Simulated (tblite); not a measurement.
# C2H2O2: the cost of one run

Programs: tblite 0.8.0 and PySCF 2.14.0. All values are calculated, for the isolated system unless a continuum is named. Atoms count from 0, parts from 1.

## (1) Starting point

6 atoms, charge 0, multiplicity 1; geometry: rigid parts in contact. Parts: 1 = atoms 0–3, `C=O`, charge 0; 2 = atoms 4–5, `[C-]#[O+]`, charge 0.

## (2) Search for minima with GFN1-xTB

What the job is given:

```
{"job": {"kind": "dock", "xc": "GFN1-xTB", "basis": "xTB"}, "charge": 0, "multiplicity": 1, "parts": [{"atoms": "0-3", "charge": 0, "multiplicity": 1}, {"atoms": "4-5", "charge": 0, "multiplicity": 1}]}
C      0.005957    -0.001107     0.000021
O      1.177994    -0.217387     0.009902
H     -0.759945    -0.800030     0.011641
H     -0.424006     1.018524    -0.021563
C     -0.737659    -0.785226    -2.850902
O     -1.044309    -0.050080    -3.644638
```

Method: GFN1-xTB search for minima from random contacts, gas phase.

Started as:

```bash
OMP_NUM_THREADS=1 python cluster_run.py task.json out
```

One launch serves the whole session: the jobs run in the order shown.

Q: Estimate the wall time of this first job on 1 thread of Intel Xeon at 2.50GHz, shared host.

About 7.5 s.
